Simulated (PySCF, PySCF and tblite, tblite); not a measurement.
**C₄H₇NO: a path driven as rotation about a bond, and NMR exchange**

Aim: the barrier and rate of rotation about a bond in C₄H₇NO (`C=CC(=O)NC`), and what it does to NMR lines.

Programs: PySCF 2.14.0 with density-fitted response routines of our own, and tblite 0.8.0. All values are computed, except where a source is named. Atoms count from 0 throughout.

## (1) The molecule as given

13 atoms, charge 0, multiplicity 1; geometry from: force field or distance geometry start.

Bonds of the start (Å): C0–C1 1.35, C0–H6 1.07, C0–H7 1.09, C1–C2 1.47, C1–H8 1.09, C2–N4 1.38, C2–O3 1.24, C5–H10 1.09, C5–H11 1.09, C5–H12 1.10, N4–C5 1.45, N4–H9 1.01.

## (2) GFN2-xTB relaxation, start minimum

What the job is given:

```
{"job": {"xc": "GFN2-xTB", "basis": "xTB", "kind": "relax"}, "charge": 0, "multiplicity": 1}
C      2.560900     0.539800     0.162000
C      1.454900    -0.226200     0.188300
C      0.119100     0.360100     0.022800
O     -0.070900     1.571400    -0.145200
N     -0.892700    -0.577600     0.046200
C     -2.266200    -0.202700    -0.208900
H      3.542000     0.121500     0.292000
H      2.488200     1.620200     0.006400
H      1.547700    -1.300100     0.363600
H     -0.664300    -1.559900     0.064400
H     -2.411200    -0.106000    -1.286800
H     -2.495100     0.746300     0.282300
H     -2.916700    -0.986300     0.195200
```

On the command line:

```
> OMP_NUM_THREADS=1 python ens_run.py task.json out
```

This one command runs the whole study; its stages follow in the order run.

Log:

```text
step      E/eV     max force
  0    -519.37936    1.749
  1    -519.41757    1.528
  2    -519.44054    0.332
  3    -519.44667    0.202
  4    -519.44975    0.182
  5    -519.45090    0.123
  6    -519.45231    0.151
  7    -519.45338    0.075
  8    -519.45371    0.063
  9    -519.45407    0.071
 10    -519.45451    0.104
 11    -519.45505    0.092
 12    -519.45561    0.068
 13    -519.45616    0.056
 14    -519.45669    0.068
 15    -519.45717    0.054
 16    -519.45763    0.063
 17    -519.45814    0.080
 18    -519.45877    0.094
 19    -519.45951    0.102
 20    -519.46034    0.075
 21    -519.46130    0.086
 22    -519.46245    0.118
 23    -519.46379    0.127
 24    -519.46502    0.097
 25    -519.46595    0.077
 26    -519.46678    0.078
 27    -519.46755    0.098
 28    -519.46819    0.090
 29    -519.46876    0.067
 30    -519.46939    0.079
 31    -519.47023    0.071
 32    -519.47105    0.095
 33    -519.47193    0.096
 34    -519.47297    0.094
 35    -519.47410    0.096
 36    -519.47510    0.067
 37    -519.47569    0.048
 38    -519.47597    0.057
 39    -519.47629    0.070
 40    -519.47668    0.061
 41    -519.47794    0.054
 42    -519.47829    0.053
 43    -519.47894    0.061
 44    -519.47965    0.082
 45    -519.48082    0.082
 46    -519.48173    0.070
 47    -519.48218    0.054
 48    -519.48236    0.042
 49    -519.48252    0.040
 50    -519.48267    0.028
 51    -519.48280    0.020
 52    -519.48283    0.021
 53    -519.48290    0.023
 54    -519.48298    0.023
 55    -519.48311    0.026
 56    -519.48325    0.026
 57    -519.48337    0.028
 58    -519.48347    0.024
 59    -519.48357    0.026
 60    -519.48374    0.034
 61    -519.48394    0.042
 62    -519.48411    0.042
 63    -519.48425    0.038
 64    -519.48437    0.032
 65    -519.48453    0.031
 66    -519.48475    0.032
 67    -519.48496    0.028
 68    -519.48509    0.030
 69    -519.48516    0.022
 70    -519.48523    0.020
 71    -519.48533    0.019
 72    -519.48541    0.020
 73    -519.48545    0.018
 74    -519.48548    0.014
 75    -519.48551    0.016
 76    -519.48554    0.016
 77    -519.48558    0.016
 78    -519.48561    0.018
 79    -519.48566    0.024
 80    -519.48574    0.027
 81    -519.48587    0.027
 82    -519.48603    0.030
 83    -519.48617    0.031
 84    -519.48626    0.025
 85    -519.48631    0.015
 86    -519.48635    0.012
 87    -519.48638    0.014
 88    -519.48641    0.017
 89    -519.48646    0.020
 90    -519.48654    0.021
 91    -519.48661    0.016
 92    -519.48665    0.011
 93    -519.48667    0.010
 94    -519.48668    0.007
 95    -519.48669    0.007
 96    -519.48669    0.005
 97    -519.48670    0.005
 98    -519.48670    0.005
 99    -519.48670    0.005
100    -519.48670    0.004
101    -519.48670    0.004
102    -519.48671    0.004
103    -519.48671    0.002
```

Hardware: 1 thread of Intel Xeon 6975P-C, shared host.

Relaxing gained 0.107 eV and moved the atoms by 0.29 Å on average (rms).

## (3) Relaxed scan, rotation

What the job is given:

```
{"job": {"xc": "GFN2-xTB", "basis": "xTB", "coordinate": [["t", [1, 2, 4, 5], 0.25], ["t", [1, 2, 4, 9], 0.25], ["t", [3, 2, 4, 5], 0.25], ["t", [3, 2, 4, 9], 0.25]], "kind": "drive"}, "charge": 0, "multiplicity": 1}
C      2.545874     0.542006     0.255187
C      1.480744    -0.234005     0.128197
C      0.119182     0.351268     0.022396
O     -0.101338     1.546405     0.043996
N     -0.866807    -0.573211    -0.102089
C     -2.256458    -0.211548    -0.219275
H      3.545984     0.151385     0.334228
H      2.424440     1.612637     0.282374
H      1.559665    -1.312364     0.096978
H     -0.635733    -1.553326    -0.115222
H     -2.672260    -0.565001    -1.165271
H     -2.309843     0.875590    -0.184570
H     -2.837837    -0.629349     0.605342
```

Log:

```text
point  coordinate     E/eV
  0     14.200     -519.44254
  1     28.600     -519.31783
  2     43.400     -519.14755
  3     58.400     -518.95869
  4     74.100     -518.82022
  5     90.000     -518.76093
  6    105.900     -518.81796
  7    121.500     -518.96723
  8    136.600     -519.14892
  9    151.100     -519.29423
 10    165.400     -519.37160
 11    179.800     -519.37704
```

The highest point is number 5, 15.7 kcal/mol above the first.

## (4) Nudged elastic band, leg 1

Changed since step 3:

```diff
@@ -1,2 +1,2 @@
-{"job": {"xc": "GFN2-xTB", "basis": "xTB", "coordinate": [["t", [1, 2, 4, 5], 0.25], ["t", [1, 2, 4, 9], 0.25], ["t", [3, 2, 4, 5], 0.25], ["t", [3, 2, 4, 9], 0.25]], "kind": "drive"}, "charge": 0, "multiplicity": 1}
+{"job": {"xc": "GFN2-xTB", "basis": "xTB", "kind": "neb"}, "charge": 0, "multiplicity": 1}
 C      2.545874     0.542006     0.255187
```

Log:

```text
image   E - E0 / eV
  0       0.0000
  1       0.1305
  2       0.5297
  3       0.7262
  4       0.2624
  5       0.1035
  6       0.0729
```

The highest point is number 3, 16.7 kcal/mol above the first.

## (5) Saddle search, leg 1

What the job is given:

```
{"job": {"xc": "GFN2-xTB", "basis": "xTB", "kind": "saddle"}, "charge": 0, "multiplicity": 1}
C      2.421205     0.686117     0.093708
C      1.397191    -0.136827    -0.095675
C      0.106963     0.051661     0.594163
O     -0.100283     0.870431     1.453572
N     -0.886419    -0.877318     0.128346
C     -1.996907    -0.200556    -0.538249
H      3.370758     0.546141    -0.394794
H      2.324628     1.534261     0.752760
H      1.448647    -0.993289    -0.750438
H     -1.260083    -1.378933     0.931946
H     -2.639627    -0.957244    -0.985171
H     -1.594779     0.431402    -1.329196
H     -2.591294     0.424155     0.139030
```

Log:

```text
step      E/eV     max force
  0    -518.76054   0.0357
  1    -518.76244   0.1057
  2    -518.76043   0.0408
  3    -518.76147   0.0256
  4    -518.76338   0.0770
  5    -518.76229   0.0217
  6    -518.76348   0.0144
  7    -518.76454   0.0462
  8    -518.76402   0.0117
  9    -518.76459   0.0173
 10    -518.76492   0.0210
 11    -518.76504   0.0054
 12    -518.76504   0.0000
lowest wavenumbers (cm-1): -199.7 70.5 183.9 230.0 256.9 404.2
```

Point group C1; 1 imaginary mode, 200i cm⁻¹, carried by C5, N4, H9, O3. Steps downhill from it reached both ends.

## (6) Saddle search, other pyramid

What the job is given:

```
{"job": {"xc": "GFN2-xTB", "basis": "xTB", "kind": "saddle"}, "charge": 0, "multiplicity": 1}
C      2.445791     0.672037     0.154290
C      1.412368    -0.114420    -0.120550
C      0.106262     0.072845     0.537889
O     -0.131212     0.921463     1.360263
N     -0.872317    -0.875266     0.076575
C     -0.454698    -2.252325     0.330325
H      3.405962     0.553942    -0.318575
H      2.344024     1.467737     0.875318
H      1.461865    -0.922681    -0.833857
H     -0.975590    -0.754259    -0.929445
H     -1.201214    -2.922589    -0.090463
H     -0.415532    -2.401634     1.409308
H      0.527821    -2.491410    -0.093557
```

Log:

```text
step      E/eV     max force
  0    -518.55352   0.5912
  1    -518.59754   0.3342
  2    -518.62492   0.1505
  3    -518.62871   0.3036
  4    -518.62853   0.0640
  5    -518.62819   0.1762
  6    -518.62913   0.0173
  7    -518.62930   0.0190
  8    -518.62932   0.0068
  9    -518.62932   0.0014
lowest wavenumbers (cm-1): -196.6 66.2 172.7 232.4 268.8 436.9
```

Point group C1; 1 imaginary mode, 197i cm⁻¹, carried by O3, H9, N4, C5. Steps downhill from it reached both ends.

## (7) Shieldings, start: PBE0/pcSseg-1

What the job is given:

```
{"job": {"kind": "nmr", "xc": "PBE0", "basis": "pcSseg-1", "pop": false}, "charge": 0, "multiplicity": 1}
C      2.545874     0.542006     0.255187
C      1.480744    -0.234005     0.128197
C      0.119182     0.351268     0.022396
O     -0.101338     1.546405     0.043996
N     -0.866807    -0.573211    -0.102089
C     -2.256458    -0.211548    -0.219275
H      3.545984     0.151385     0.334228
H      2.424440     1.612637     0.282374
H      1.559665    -1.312364     0.096978
H     -0.635733    -1.553326    -0.115222
H     -2.672260    -0.565001    -1.165271
H     -2.309843     0.875590    -0.184570
H     -2.837837    -0.629349     0.605342
```

Log:

```text
coarse grid: 10832 points
cycle   1  E = -286.0549876867  dE =  9.105e-01  |g| = 8.390e-01  |ddm| = 3.160e+00
cycle   2  E = -285.5091498969  dE =  5.458e-01  |g| = 1.839e+00  |ddm| = 2.758e+00
cycle   3  E = -286.1913259836  dE = -6.822e-01  |g| = 1.830e-01  |ddm| = 2.181e+00
cycle   4  E = -286.1979472762  dE = -6.621e-03  |g| = 7.969e-02  |ddm| = 1.874e-01
cycle   5  E = -286.1991875391  dE = -1.240e-03  |g| = 2.244e-02  |ddm| = 5.683e-02
cycle   6  E = -286.1992947705  dE = -1.072e-04  |g| = 5.446e-03  |ddm| = 1.845e-02
cycle   7  E = -286.1993009967  dE = -6.226e-06  |g| = 1.197e-03  |ddm| = 4.311e-03
final grid: 104640 points
cycle   8  E = -286.2428303368  dE = -1.137e-05  |g| = 1.280e-02  |ddm| = 2.466e-02
cycle   9  E = -286.2427434580  dE =  8.688e-05  |g| = 2.493e-02  |ddm| = 2.828e-02
cycle  10  E = -286.2428621685  dE = -1.187e-04  |g| = 2.367e-03  |ddm| = 2.042e-02
cycle  11  E = -286.2428634136  dE = -1.245e-06  |g| = 2.917e-04  |ddm| = 1.831e-03
cycle  12  E = -286.2428634282  dE = -1.459e-08  |g| = 1.632e-04  |ddm| = 3.795e-04
cycle  13  E = -286.2428634350  dE = -6.803e-09  |g| = 2.584e-05  |ddm| = 1.401e-04
cycle  14  E = -286.2428634352  dE = -1.312e-10  |g| = 1.033e-05  |ddm| = 2.719e-05
converged SCF energy = -286.2428634352

GIAO shielding tensors (ppm)
atom      isotropic    diamagn.    paramagn.     s11        s22        s33       span
  0 C       49.846     252.348    -202.502    -72.992     46.138    176.391    249.382
  1 C       49.930     258.423    -208.493    -63.132     72.630    140.293    203.425
  2 C       21.791     247.035    -225.244    -67.397     37.682     95.088    162.485
  3 O      -27.828     402.654    -430.483   -317.862   -162.938    397.315    715.177
  4 N      143.974     329.259    -185.285     57.619    158.896    215.407    157.787
  5 C      160.544     243.980     -83.435    132.446    162.524    186.663     54.218
  6 H       25.705      28.225      -2.520     22.963     25.502     28.650      5.687
  7 H       24.796      30.616      -5.820     21.690     23.822     28.877      7.187
  8 H       25.856      32.904      -7.049     23.302     24.321     29.945      6.644
  9 H       27.258      35.910      -8.652     20.572     29.552     31.650     11.078
 10 H       29.173      28.103       1.071     23.815     27.385     36.319     12.504
 11 H       27.116      29.099      -1.982     22.622     27.738     30.990      8.369
 12 H       29.175      28.107       1.068     23.817     27.390     36.318     12.501
```

It took 8.1 s on 1 thread of Intel Xeon 6975P-C, shared host; peak memory 0.65 GiB.

In short: HOMO -7.34 eV, LUMO -0.91 eV; dipole 3.60 D.

[end of part 1 of 2]
